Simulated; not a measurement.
Reaction: Si2H6 (silylsilane, SMILES [SiH3][SiH3]) → Si2H6+ (parent SMILES [SiH3][SiH3], doublet) + e-
Each species at its own B3LYP-D3(BJ)/def2-TZVP minimum.

Wanted: adiabatic ionisation energy (0 K, harmonic B3LYP-D3(BJ) zero-point energies), in eV. Radicals and triplets start from unrestricted determinants; spin-orbit coupling is neglected. CBS(X,Y): correlation extrapolated as X^-3, Hartree-Fock from the larger set. A bracket is a step between two methods taken in the basis named. The functionals are non-relativistic, so their misses hold any scalar relativity. Double hybrids freeze cores in their MP2 part. '+ core + X2C': CCSD(T) terms for core correlation (cc-pwCVTZ, 1s frozen past Ne) and scalar relativity (cc-pVTZ-DK).

Measured: 9.74 eV (CCCBDB table in ASE).

**Question.** What does PBE/def2-TZVPD give here, and how do the other levels compare?

**Answer.** PBE gives 9.44 eV, 0.30 eV below it. Errors of the others: r2SCAN/def2-TZVPD -0.29; B3LYP/def2-TZVPD -0.23; PBE0/def2-TZVPD -0.24; B2PLYP/def2-TZVPD -0.29; CCSD(T)/CBS(cc-pV(T+d)Z,cc-pV(Q+d)Z) + core + X2C -0.06; CCSD(T)/CBS(cc-pV(T+d)Z,cc-pV(Q+d)Z) + [CCSDT(Q) - CCSD(T)]/cc-pV(D+d)Z + core + X2C -0.06 eV. Nearer than PBE: r2SCAN/def2-TZVPD, B3LYP/def2-TZVPD, PBE0/def2-TZVPD, B2PLYP/def2-TZVPD, CCSD(T)/CBS(cc-pV(T+d)Z,cc-pV(Q+d)Z) + core + X2C, CCSD(T)/CBS(cc-pV(T+d)Z,cc-pV(Q+d)Z) + [CCSDT(Q) - CCSD(T)]/cc-pV(D+d)Z + core + X2C.
